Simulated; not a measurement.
Input for the program: R-B3LYP/def2-TZVPPD on NH3 (SMILES N) with ghost functions. Files ending in .json are basis or fitting sets from the Basis Set Exchange.

Input:
```yaml
crystal:
  periodic: [false, false, false]
  atoms:
    - {symbol: N, position_ang: [0.27941773, 0.08280984, 0.00810242]}
    - {symbol: H, position_ang: [0.43855938, 0.86483503, -0.61656779]}
    - {symbol: H, position_ang: [0.13857952, -0.73979550, -0.56683603]}
    - {symbol: H, position_ang: [-0.58876023, 0.26029502, 0.50291554]}
basis:
  gaussian:
    orbitals: def2-TZVPPD.json
    ghost_atoms:
      - {symbol: C, position_ang: [0.61370281, 0.11459820, 3.37012321]}
      - {symbol: Cl, position_ang: [-1.15424320, 0.43964573, 3.23432321]}
      - {symbol: H, position_ang: [1.00278410, 0.01579507, 2.36044397]}
      - {symbol: H, position_ang: [1.06656172, 0.95249817, 3.89137175]}
      - {symbol: H, position_ang: [0.74034329, -0.80261518, 3.93718283]}
hamiltonian:
  xc: {name: B3LYP}
scf: {lower_state_search: off}
```

Output:

```
WARN dft: RAYON_NUM_THREADS=2 ignored (pool sized by the plan → 2); use --threads N
Functional definition: B3LYP
these checks for a lower state are left out or cut short: stability, starts, cluster_reference, orbital_swaps, neighbouring_geometries, increment
integrals: 0.12 GiB planned
991 factors; their error is unknown
mean field: 1.02 GiB planned
mean field evaluation 1: about -1533.4517 eV, gradient 5.9e1 eV
mean field evaluation 2: about -1522.1363 eV, gradient 8.8e1 eV
mean field evaluation 4: about -1539.9044 eV, gradient 5.6e-1 eV
mean field evaluation 8: about -1539.9033 eV, gradient 2.6e-1 eV
mean field -1539.90331837 eV, -56.5904031660 hartree, gradient 4.7e-6 eV, S^2 0.000000; 0 other end points of the search recorded, 0 dependent functions left out
reference -1539.90351245 eV, -56.5904102983 hartree; 5, 5 occupied and 222, 222 virtual orbitals, 991 factors
Total energy: -1539.90351245 eV, -56.5904102983 hartree
Checks for a lower state left out: stability, starts, cluster_reference, orbital_swaps, neighbouring_geometries, increment
```

The run converged.

Cost: roughly 2.4 core-seconds.
